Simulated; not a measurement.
## CaZn: from a trial structure to a relaxed crystal

Computed with an electronic-structure code, DFT PBE, scalar-relativistic, plane waves, PAW. Cutoff 420 eV, Γ-centred k mesh, Gaussian smearing, no spin polarisation in the final step.

The start puts CaZn on the NaTl (B32) structure type (Fd-3m, No. 227), with Ca in place of Na, Zn in place of Tl, at a guessed volume.

```
Ca Zn
1.0
     0.00000    3.78823    3.78823
     3.78823    0.00000    3.78823
     3.78823    3.78823    0.00000
Ca Zn
2 2
Cartesian
  3.7882 3.7882 3.7882
  5.6823 5.6823 5.6823
  0.0000 0.0000 0.0000
  1.8941 1.8941 1.8941
```

Steps on the 4×4×4 mesh (4 atoms). 5 of 5 steps are shown, and the free energy counts from the last. Trial steps that were taken back and renewals of the plane-wave basis can be among the rows.

| step | ΔF (meV/atom) | V (Å³/atom) | P (GPa) |
| --- | --- | --- | --- |
| 1 | 84.9 | 27.18 | -4.39 |
| 2 | 18.8 | 24.28 | -2.64 |
| 3 | 7.6 | 20.92 | 2.38 |
| 4 | -0.6 | 22.39 | -0.37 |
| 5 | 0.0 | 22.39 | -0.39 |

A final relaxation ran on a 12×12×12 mesh. The relaxed crystal, Fd-3m (No. 227):

```cif
data_structure
_symmetry_space_group_name_H-M 'Fd-3m:1'
_symmetry_Int_Tables_number 227
_cell_length_a 7.1070
_cell_length_b 7.1070
_cell_length_c 7.1070
_cell_angle_alpha 90.000
_cell_angle_beta 90.000
_cell_angle_gamma 90.000
_cell_volume 358.97
loop_
_atom_site_label
_atom_site_type_symbol
_atom_site_symmetry_multiplicity
_atom_site_Wyckoff_symbol
_atom_site_fract_x
_atom_site_fract_y
_atom_site_fract_z
_atom_site_occupancy
Ca1 Ca 8 a 0.50000 0.00000 0.50000 1
Zn1 Zn 8 b 0.00000 0.00000 0.50000 1
```

* Volume per atom: 22.44 Å³
* Density: 3.90 g/cm³
* Energy over the elements: -0.07 eV/atom
* Gap on the 12×12×12 mesh: 0 eV (a metal)

Energies over the elements count from the elements' standard structures at the same level, with no empirical corrections.

The final run used a 12×12×12 mesh on its 4-atom cell and 0.10 eV smearing. The k mesh leaves about 4 meV/atom of noise in metals.

Symmetry constrained the relaxation, so the result can be a saddle point.

Cost: 3 runs of about 0.64 core-minutes in all, on Arm Neoverse V2 (shared hosts).